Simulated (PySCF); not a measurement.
Isomers of C4H7F side by side.

PySCF, CAM-B3LYP/def2-SVPD, density fitting, gas phase; each molecule at its own PBE0-D3(BJ)/def2-SVP geometry, one conformer. Singlet excitations by full TDDFT with frozen cores, triplets by Tamm–Dancoff TDDFT and ionisation energies by ΔSCF, from the lowest of the holes tried. 

Torsions of the conformers computed, which needn't be the lowest (atom-mapped SMILES):
- `[CH2:1]=[C:2]([CH3:3])[CH2:4][F:5]`: C1–C2–C4–F5 2°
- `[F:1][CH2:2][CH:3]1[CH2:4][CH2:5]1`: F1–C2–C3–C4 -150°
- `[CH3:1][CH2:2]/[CH:3]=[CH:4]\[F:5]`: C1–C2–C3–C4 -121°
- `[CH2:1]=[CH:2][CH2:3][CH2:4][F:5]`: C1–C2–C3–C4 125°, C2–C3–C4–F5 60°
- `[CH2:1]=[C:2]([F:3])[CH2:4][CH3:5]`: C1–C2–C4–C5 -120°
- `[CH3:1]/[CH:2]=[CH:3]\[CH2:4][F:5]`: C2–C3–C4–F5 -135°
- `[CH3:1][CH2:2]/[CH:3]=[CH:4]/[F:5]`: C1–C2–C3–C4 119°
- `[CH2:1]=[CH:2][C@H:3]([CH3:4])[F:5]`: C1–C2–C3–C4 120°
- `[CH3:1]/[CH:2]=[CH:3]/[CH2:4][F:5]`: C2–C3–C4–F5 1°

Reference: `C=C(C)CF`, with HOMO energy -8.68 eV, LUMO energy 1.24 eV, lowest singlet excitation 6.99 eV, lowest triplet excitation 4.34 eV, mean polarisability 51.7 au, dipole moment 2.09 D and vertical ionisation energy 9.62 eV.

Changes against it:

```
        molecule  Δ electronic energy (kcal/mol)  Δ HOMO energy (eV)  Δ LUMO energy (eV)  Δ lowest singlet excitation (eV)  Δ lowest triplet excitation (eV)  Δ mean polarisability (au)  Δ dipole moment (D)  Δ vertical ionisation energy (eV)
          C=CCCF                            +2.2               -0.27               -0.12                             +0.35                             +0.02                        +0.3                -0.31                              +0.32
        C=C(F)CC                            -3.1               -0.04               -0.03                             +0.01                             +0.06                         0.0                -0.51                              +0.11
        C/C=C\CF                            +1.8               -0.13               -0.10                             +0.12                             -0.05                        +0.6                +0.24                              +0.14
        CC/C=C/F                            +1.1               +0.06               +0.07                             +0.19                              0.00                        +0.3                -0.27                              +0.02
      C/C=C(/C)F                            -5.9               +0.45               +0.10                             -0.53                             +0.02                        +0.8                -0.59                              -0.44
C[C@@H]1C[C@H]1F                            +5.7               -0.75               +0.25                             +0.95                             +3.38                        -3.7                -0.17                              +0.78
    C=C[C@H](C)F                            -0.7               -0.35               -0.14                             +0.34                             +0.06                         0.0                -0.22                              +0.40
        C/C=C/CF                            +0.5               +0.15               +0.23                             -0.04                             +0.01                        +0.8                -0.35                              -0.15
      C/C=C(\C)F                            -4.7               +0.46               +0.12                             -0.36                             -0.03                        +0.4                -0.24                              -0.44
```

Rows whose labels were lost:

| row | Δ electronic energy (kcal/mol) | Δ HOMO energy (eV) | Δ LUMO energy (eV) | Δ lowest singlet excitation (eV) | Δ lowest triplet excitation (eV) | Δ mean polarisability (au) | Δ dipole moment (D) | Δ vertical ionisation energy (eV) |
| --- | --- | --- | --- | --- | --- | --- | --- | --- |
| P | +0.7 | +0.04 | +0.04 | -0.13 | +0.06 | +0.2 | -0.66 | +0.04 |
| Q | +0.4 | -1.51 | +0.20 | +1.58 | +3.96 | -4.5 | -0.12 | +1.56 |
| R | +5.0 | -1.24 | +0.25 | +1.32 | +3.78 | -3.8 | -0.08 | +1.24 |

Q: Which row belongs to which of `FCC1CC1`, `CC/C=C\F` and `FC1CCC1`?

A: P = `CC/C=C\F`, Q = `FC1CCC1` and R = `FCC1CC1`. P and Q are told apart most clearly by the lowest triplet excitation (+0.06 against +3.96 eV); P and R are told apart most clearly by the lowest triplet excitation (+0.06 against +3.78 eV); Q and R are told apart most clearly by the electronic energy (+0.4 against +5.0 kcal/mol); R lies nearest to the labelled row of `C[C@@H]1C[C@H]1F`.

Q: Fit a straight line for the change of the lowest triplet excitation against that of the mean polarisability over the labelled rows, and test it on P, Q and R.

A: Over the 9 labelled rows the slope is -0.788 eV/au, the intercept +0.34 eV, r = -0.98 and the standard error 0.23 eV. P: predicted +0.18, computed +0.06 eV; Q: predicted +3.89, computed +3.96 eV; R: predicted +3.34, computed +3.78 eV. The mean miss is 0.21 eV, against 2.4 eV for guessing the labelled rows' mean: the line carries over to these rows.

Timing: 13 timed runs behind this (TDDFT CAM-B3LYP/def2-SVPD; inputs of 12 atoms) needed 27 s to 1.7 min of wall time each (median 45 s), on one thread of various Arm Neoverse and Intel Xeon processors (where recorded). Some hosts were shared with other jobs.
